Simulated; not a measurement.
System: beryllium atom, Be, net charge 0, singlet state.

Basis-set convergence of Hartree-Fock and CCSD correlation energies (hartree) with the program. Valence correlation only, unless marked. No spin-orbit coupling. Non-relativistic.

The Hartree-Fock reference is unstable (checked in the largest basis), which strains HF and MP2. 

```csv
basis,functions,E(HF),"E(corr, CCSD)"
def2-SVP,9,-14.55373,-0.04419
def2-TZVPP,19,-14.57258,-0.04509
def2-QZVPP,36,-14.57300,-0.04556
```

Extrapolating the two largest sets (X = 3 and 4) as X^-3: E(corr) = (64·(-0.04556) - 27·(-0.04509))/37 = -0.0459 Eh, an estimate of the basis-set limit. The largest set recovers 99.3 % of it, the smallest 96.3 %.
